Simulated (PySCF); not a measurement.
Dissociation curve of CHF₃, SMILES FC(F)F. The C2–H5 bond (C2 also carries F, F, F; H5 carries nothing else) is stretched with both fragments frozen at the PBE0/def2-TZVP optimised geometry.

- UHF/def2-TZVP (PySCF)
- RKS-PBE0 = restricted PBE0/def2-TZVP in PySCF
- RHF/def2-TZVP (PySCF)
- UKS-PBE0 = PySCF with unrestricted PBE0/def2-TZVP

Energies relative to the lowest point of each curve near equilibrium, in kcal/mol:

```tsv
R / Å	UHF	RKS-PBE0	RHF
0.81	53.8	56.4	53.8
0.87	28.1	30.4	28.1
0.94	10.5	12.3	10.5
0.98	4.8	6.1	4.8
1.03	1.0	1.7	1.0
1.07	0.0	0.2	0.0
1.28	13.0	9.7	13.0
1.34	19.7	15.4	19.7
1.81	74.5	66.3	80.9
2.18	87.5	99.4	122.4
2.40	90.0	114.8	142.5
2.70	91.4	131.2	165.1
```

Question: What does UKS-PBE0 give at the same points?

Answer: 0.81: 56.4; 0.87: 30.4; 0.94: 12.3; 0.98: 6.1; 1.03: 1.7; 1.07: 0.2; 1.28: 9.7; 1.34: 15.4; 1.81: 66.3; 2.18: 95.2; 2.40: 102.4; 2.70: 106.8 (kcal/mol).

The unrestricted determinant behind UHF is spin-contaminated at 1.65 to 3.24 Å (<S²> up to 1.0, against 0.00 for a pure singlet). The restricted form behind RKS-PBE0, RHF keeps the bonding electrons paired and can't separate into open-shell fragments. The unrestricted determinant behind UKS-PBE0 is spin-contaminated at 2.18 to 3.24 Å (<S²> up to 1.0, against 0.00 for a pure singlet).
